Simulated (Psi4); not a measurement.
# B3LYP/def2-SVP (sweep point 6) run of PH3 (SMILES P)

What is the vertical ionisation energy of PH3 at B3LYP/def2-SVP (sweep point 6)? 

Program for the calculation: Psi4 1.11.

4 further runs of the same task are left out: 4 set aside as unsound or not needed.

**1. The molecule**

The species is PH3 (4 atoms), meant as a singlet with charge 0. As SMILES, `P`. The shape is that of a PBE0-D4/def2-TZVP optimisation.

Bond lengths: P1–H2 1.420 Å, P1–H3 1.420 Å, P1–H4 1.420 Å. Angles: H2–P1–H3 93.1°, H2–P1–H4 93.1°, H3–P1–H4 93.1°.

**2. A single-point energy at B3LYP/def2-SVP (sweep point 6)**

The input, input.dat:

```
memory 1600 mb

molecule mol {
  P      0.346000    -0.326500    -0.332800
  H      0.630900    -0.034000     1.027000
  H     -1.005500    -0.663000    -0.057200
  H      0.028700     1.023500    -0.636900
  symmetry c1
}

set {
  puream true
  scf_type pk
  dft_radial_points 99
  dft_spherical_points 590
}

result = energy('b3lyp/def2-SVP')
```

Run with:

```
psi4 -i input.dat -o output.dat -n 1
```

output.dat (excerpt; [...] marks lines left out):

```text
[...]
  Running in c1 symmetry.
[...]
  Nuclear repulsion =   17.542621841641523
[...]
  Multiplicity = 1
[...]
  Nalpha       = 9
  Nbeta        = 9
[...]
    Number of basis functions: 33
[...]
   @RKS iter   1:  -343.02030627847256   -2.20309e-01   6.65883e-03 DIIS/ADIIS
[...]
   @RKS iter   6:  -343.05421695143139   -1.54255e-08   1.65357e-07 DIIS
[...]
    Orbital Energies [Eh]
    ---------------------
    Doubly Occupied:
       1A    -77.053701     2A     -6.552801     3A     -4.718464
       4A     -4.718464     5A     -4.714210     6A     -0.645124
       7A     -0.384925     8A     -0.384891     9A     -0.275976
[...]
  @RKS Final Energy:  -343.05421695143139
   => Energetics <=
    Nuclear Repulsion Energy =             17.5426218416415232
    One-Electron Energy =                -508.3307036349314671
    Two-Electron Energy =                 167.3459388742647036
    DFT Exchange-Correlation Energy =     -19.6120740324061309
    Empirical Dispersion Energy =           0.0000000000000000
    VV10 Nonlocal Energy =                  0.0000000000000000
    Total Energy =                       -343.0542169514314423
[...]
 Multipole Moments:
 ------------------------------------------------------------------------------------
     Multipole            Electronic (a.u.)      Nuclear  (a.u.)        Total (a.u.)
 ------------------------------------------------------------------------------------
 L = 1.  Multiply by 2.5417464519 to convert [e a0] to [Debye]
 Dipole X            :          1.0331271           -1.2197313           -0.1866042
 Dipole Y            :         -0.9749358            1.1510724            0.1761366
 Dipole Z            :         -0.9939409            1.1733711            0.1794302
 Magnitude           :                                                    0.3131141
[...]
```

Run time: 2.7 s. Hardware: 1 thread of Intel Xeon 6975P-C (Granite Rapids), shared host; peak memory 0.42 GiB.

**3. The doublet cation, same level**

The input, h3p.dat:

```
memory 1600 MB

molecule {
  1 2
  P      0.346000    -0.326500    -0.332800
  H      0.630900    -0.034000     1.027000
  H     -1.005500    -0.663000    -0.057200
  H      0.028700     1.023500    -0.636900
  symmetry c1
}

set {
  basis                def2-SVP
  reference            uks
  puream               true
  scf_type             pk
  dft_radial_points    99
  dft_spherical_points 590
  maxiter              150
}

result, w = energy("b3lyp", return_wfn=True)
```

Run with:

```
psi4 -n 1 h3p.dat h3p.out
```

h3p.out:

```text
[...]
  Running in c1 symmetry.
[...]
  Nuclear repulsion =   17.542621841641523
[...]
  Multiplicity = 2
[...]
  Nalpha       = 9
  Nbeta        = 8
[...]
    Number of basis functions: 33
[...]
   @UKS iter   1:  -342.65549023349917    1.44507e-01   3.52378e-03 ADIIS/DIIS
[...]
   @UKS iter   7:  -342.66610219908370   -3.96579e-09   4.28293e-07 DIIS
[...]
   @S^2 Observed:                7.515217420E-01
[...]
    Orbital Energies [Eh]
    ---------------------
    Alpha Occupied:
       1A    -77.421622     2A     -6.917652     3A     -5.088377
       4A     -5.080175     5A     -5.080175     6A     -0.972489
       7A     -0.687634     8A     -0.687596     9A     -0.637845
    Alpha Virtual:
      10A     -0.255217    11A     -0.255192    12A     -0.180801
      13A      0.072951    14A      0.072971    15A      0.082446
      16A      0.147170    17A      0.175287    18A      0.175291
      19A      0.284399    20A      0.348495    21A      0.348506
      22A      0.399650    23A      0.623802    24A      0.623863
      25A      1.112211    26A      1.181576    27A      1.181628
[...]
  @UKS Final Energy:  -342.66610219908370
   => Energetics <=
    Nuclear Repulsion Energy =             17.5426218416415232
    One-Electron Energy =                -502.2028888252459069
    Two-Electron Energy =                 161.3612207480902043
    DFT Exchange-Correlation Energy =     -19.3670559635695092
    Empirical Dispersion Energy =           0.0000000000000000
    VV10 Nonlocal Energy =                  0.0000000000000000
    Total Energy =                       -342.6661021990836957
[...]
 Multipole Moments:
 ------------------------------------------------------------------------------------
     Multipole            Electronic (a.u.)      Nuclear  (a.u.)        Total (a.u.)
 ------------------------------------------------------------------------------------
 L = 1.  Multiply by 2.5417464519 to convert [e a0] to [Debye]
 Dipole X            :          1.0817936           -1.2197313           -0.1379377
 Dipole Y            :         -1.0208891            1.1510724            0.1301833
 Dipole Z            :         -1.0407020            1.1733711            0.1326691
 Magnitude           :                                                    0.2314641
[...]
```

Run time: 4.2 s. Hardware: 1 thread of Intel Xeon 6975P-C (Granite Rapids), shared host; peak memory 0.42 GiB.

**4. Results**

At B3LYP/def2-SVP (sweep point 6):

| quantity | value |
| --- | --- |
| singlet PH3: total energy | -343.05422 Eh |
| singlet PH3: dipole moment | 0.80 D |
| singlet PH3: HOMO energy | -7.51 eV |
| singlet PH3: LUMO energy | 1.09 eV |
| singlet PH3: HOMO–LUMO gap | 8.60 eV |
| doublet cation: total energy | -342.66610 Eh |
| doublet cation: HOMO energy (highest over α and β) | -17.36 eV |
| doublet cation: LUMO energy (lowest over α and β) | -13.55 eV |
| doublet cation: ⟨S²⟩ | 0.752 |
| vertical ionisation energy (to the doublet cation) | 10.561 eV |

In words: Removing an electron at fixed nuclei costs 10.56 eV (1019 kJ/mol). −ε(HOMO) before ionisation, 7.51 eV, is 3.05 eV below this ionisation energy.
